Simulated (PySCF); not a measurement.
# One shape, several levels: C5H9N (SMILES C1=CCNCC1)

We compute a comparison of 6 runs (B3LYP/6-31G*, BLYP/6-31G*, M06-2X/6-31G*, M06-L/6-31G*, TPSS/6-31G*, CCSD(T)/6-31G*) of C5H9N. 

The calculation is run with PySCF 2.14.0.

**1. The system as given**

The species is C5H9N (15 atoms), meant as a singlet with charge 0. SMILES: `C1=CCNCC1`. Geometry: relaxed at GFN2-xTB. This is one conformer, not always the lowest.

Bond lengths: C1–C2 1.323 Å, C2–C3 1.504 Å, C3–N4 1.454 Å, N4–C5 1.451 Å, C1–C6 1.500 Å, C5–C6 1.535 Å, C1–H7 1.082 Å, C2–H8 1.080 Å, C3–H9 1.093 Å, C3–H10 1.099 Å, N4–H11 1.017 Å, C5–H12 1.094 Å, C5–H13 1.093 Å, C6–H14 1.096 Å, C6–H15 1.092 Å. Some angles: C1–C2–C3 122.2°, C2–C1–C6 122.6°, C2–C3–N4 113.8°, C3–N4–C5 110.8°, N4–C5–C6 112.7°, C1–C6–C5 110.3°, C1–C2–H8 121.5°, C3–C2–H8 116.4°, C2–C1–H7 121.0°, C6–C1–H7 116.4°.

**2. A single-point energy at B3LYP/6-31G(d) (spherical functions) (run 1)**

Input file input.py:

```python
from pyscf import gto, dft

system = gto.M(
    atom='''
C   -1.183840  -0.684800   0.344260
C   -0.109480  -1.026950   1.036330
C    1.238000  -0.408780   0.780720
N    1.322450   0.312460  -0.478730
C    0.156140   1.154090  -0.670490
C   -1.148980   0.350020  -0.741490
H   -2.140520  -1.153320   0.532040
H   -0.158470  -1.761700   1.826970
H    2.015080  -1.177740   0.795380
H    1.465190   0.300750   1.588320
H    1.372630  -0.356120  -1.243200
H    0.113430   1.846230   0.175610
H    0.297760   1.737230  -1.584100
H   -1.230430  -0.148370  -1.714560
H   -2.008960   1.017000  -0.647060
''',
    max_memory=1860,
    basis='6-31g*',
    verbose=4,
)

mf = dft.RKS(system, xc='b3lyp')
mf.grids.level = 5
mf.conv_tol = 1e-10
mf.kernel()
if not mf.converged:
    mf = mf.newton().run(mf.mo_coeff, mf.mo_occ)

e_tot = mf.e_tot
print(f'total energy: {e_tot:.8f} hartree')
```

Started as:

```
$ OMP_NUM_THREADS=1 python input.py
```

Output:

```text
PySCF version 2.14.0

[... 83 lines left out ...]
converged SCF energy = -250.66466430005
total energy: -250.66466430 hartree
```

Wall time 38 s (1 thread of Intel Xeon at 2.70GHz, shared host); peak memory 0.54 GiB.

**3. A single-point energy at BLYP/6-31G(d) (spherical functions) (run 2)**

Input file input.py:

```python
# C1=CCNCC1
from pyscf import gto, dft

system = gto.Mole()
system.atom = [
    ('C', (-1.183840, -0.684800, 0.344260)),
    ('C', (-0.109480, -1.026950, 1.036330)),
    ('C', (1.238000, -0.408780, 0.780720)),
    ('N', (1.322450, 0.312460, -0.478730)),
    ('C', (0.156140, 1.154090, -0.670490)),
    ('C', (-1.148980, 0.350020, -0.741490)),
    ('H', (-2.140520, -1.153320, 0.532040)),
    ('H', (-0.158470, -1.761700, 1.826970)),
    ('H', (2.015080, -1.177740, 0.795380)),
    ('H', (1.465190, 0.300750, 1.588320)),
    ('H', (1.372630, -0.356120, -1.243200)),
    ('H', (0.113430, 1.846230, 0.175610)),
    ('H', (0.297760, 1.737230, -1.584100)),
    ('H', (-1.230430, -0.148370, -1.714560)),
    ('H', (-2.008960, 1.017000, -0.647060)),
]
system.spin = 0
system.basis = '6-31g*'
system.max_memory = 1860
system.verbose = 3
system.build()

calc0 = dft.RKS(system)
calc0.xc = 'blyp'
calc0.grids.level = 5
calc0.conv_tol = 1e-10
calc0.kernel()
if not calc0.converged:
    calc0 = calc0.newton().run(calc0.mo_coeff, calc0.mo_occ)

e_tot = calc0.e_tot
print('E = %.10f Eh' % e_tot)
```

Started as:

```
$ OMP_NUM_THREADS=1 python input.py
```

Output:

```text
converged SCF energy = -250.522093482246
E = -250.5220934822 Eh
```

Wall time 49 s (1 thread of Intel Xeon at 2.70GHz, shared host); peak memory 0.54 GiB.

Runs 3 to 4 aren't shown in full; the table further down has their settings and results.

**4. The energy at TPSS/6-31G(d) (spherical functions) (run 5)**

Input file job.py:

```python
# C1=CCNCC1
from pyscf import gto, dft

molecule = gto.Mole()
molecule.atom = '''
C       -1.183840      -0.684800       0.344260
C       -0.109480      -1.026950       1.036330
C        1.238000      -0.408780       0.780720
N        1.322450       0.312460      -0.478730
C        0.156140       1.154090      -0.670490
C       -1.148980       0.350020      -0.741490
H       -2.140520      -1.153320       0.532040
H       -0.158470      -1.761700       1.826970
H        2.015080      -1.177740       0.795380
H        1.465190       0.300750       1.588320
H        1.372630      -0.356120      -1.243200
H        0.113430       1.846230       0.175610
H        0.297760       1.737230      -1.584100
H       -1.230430      -0.148370      -1.714560
H       -2.008960       1.017000      -0.647060
'''
molecule.verbose = 3
molecule.max_memory = 1860
molecule.basis = '6-31g*'
molecule.build()

mf = dft.RKS(molecule)
mf.xc = 'tpss'
mf.conv_tol = 1e-10
mf.grids.level = 5
mf.kernel()
if not mf.converged:
    mf = mf.newton().run(mf.mo_coeff, mf.mo_occ)

etot = mf.e_tot
print('E(%s) = %.9f' % ('TPSS', etot))
```

Started as:

```
$ OMP_NUM_THREADS=1 python job.py
```

Output:

```text
converged SCF energy = -250.705745403727
E(TPSS) = -250.705745404
```

It took 75 s on 1 thread of Intel Xeon at 2.70GHz, shared host; peak memory 0.59 GiB.

**5. A single-point energy at CCSD(T)/6-31G(d) (spherical functions) (run 6)**

Input file job.py:

```python
from pyscf import gto, scf, cc

mol = gto.M(
    atom='''
C   -1.183840  -0.684800   0.344260
C   -0.109480  -1.026950   1.036330
C    1.238000  -0.408780   0.780720
N    1.322450   0.312460  -0.478730
C    0.156140   1.154090  -0.670490
C   -1.148980   0.350020  -0.741490
H   -2.140520  -1.153320   0.532040
H   -0.158470  -1.761700   1.826970
H    2.015080  -1.177740   0.795380
H    1.465190   0.300750   1.588320
H    1.372630  -0.356120  -1.243200
H    0.113430   1.846230   0.175610
H    0.297760   1.737230  -1.584100
H   -1.230430  -0.148370  -1.714560
H   -2.008960   1.017000  -0.647060
''',
    verbose=4,
    spin=0,
    basis='6-31g*',
    max_memory=1860,
)

calc0 = scf.RHF(mol)
calc0.conv_tol = 1e-10
calc0.kernel()
if not calc0.converged:
    calc0 = calc0.newton().run(calc0.mo_coeff, calc0.mo_occ)

mycc = cc.CCSD(calc0, frozen=6)
mycc.kernel()
e_t = mycc.ccsd_t()
energy = mycc.e_tot + e_t
print('E(%s) = %.9f' % ('CCSD(T)', energy))
```

Started as:

```
$ OMP_NUM_THREADS=1 python job.py
```

Output:

```text
PySCF version 2.14.0

[... 71 lines left out ...]
converged SCF energy = -248.996279389621
[... 12 lines left out ...]
Init t2, MP2 energy = -249.789728710451  E_corr(MP2) -0.793449320829955
[... 12 lines left out ...]
CCSD converged
[... 2 lines left out ...]
E(CCSD(T)) = -249.876972784
```

Wall time 1.7 min (1 thread of Intel Xeon at 2.70GHz, shared host); peak memory 0.8 GiB.

**6. The series**

| run | level | integration grid | frozen core orbitals | energy (Eh) | dipole moment (D) of the reference | HOMO energy (eV) | LUMO energy (eV) | wall time |
| --- | --- | --- | --- | --- | --- | --- | --- | --- |
| 1 | B3LYP/6-31G* (spherical functions) | 5 | – | -250.664664 | 1.05 | -5.74 | 0.84 | 38 s |
| 2 | BLYP/6-31G* (spherical functions) | 5 | – | -250.522093 | 0.97 | -4.36 | 0.19 | 49 s |
| 3 | M06-2X/6-31G* (spherical functions) | 5 | – | -250.544645 | 1.10 | -7.44 | 1.94 | 64 s |
| 4 | M06-L/6-31G* (spherical functions) | 5 | – | -250.622245 | 1.05 | -4.90 | 0.18 | 70 s |
| 5 | TPSS/6-31G* (spherical functions) | 5 | – | -250.705745 | 1.01 | -4.63 | 0.17 | 75 s |
| 6 | CCSD(T)/6-31G* (spherical functions) | – | 6 | -249.876973 | 1.23 | -9.36 | 5.10 | 1.7 min |

**7. Results**

```
                                          quantity          value
                               run 6: total energy  -249.87697 Eh
       run 6: dipole moment (Hartree–Fock density)         1.23 D
        run 6: HOMO energy (Hartree–Fock orbitals)       -9.36 eV
        run 6: LUMO energy (Hartree–Fock orbitals)        5.10 eV
      run 6: HOMO–LUMO gap (Hartree–Fock orbitals)       14.46 eV
run 6: correlation energy (6 core orbitals frozen)     -880.7 mEh
                             run 6: (T) correction     -28.00 mEh
                              run 6: T1 diagnostic          0.010
```

**Reading.** Over runs 1, 2, 3, 4, 5 the dipole moment (its size) runs from 0.97 D (BLYP/6-31G*) to 1.10 D (M06-2X/6-31G*). Over runs 1, 2, 3, 4, 5 the HOMO–LUMO gap runs from 4.54 eV (BLYP/6-31G*) to 9.38 eV (M06-2X/6-31G*). Totals of different functionals can't be ranked against each other. All runs together took 6.7 min, the longest 1.7 min.
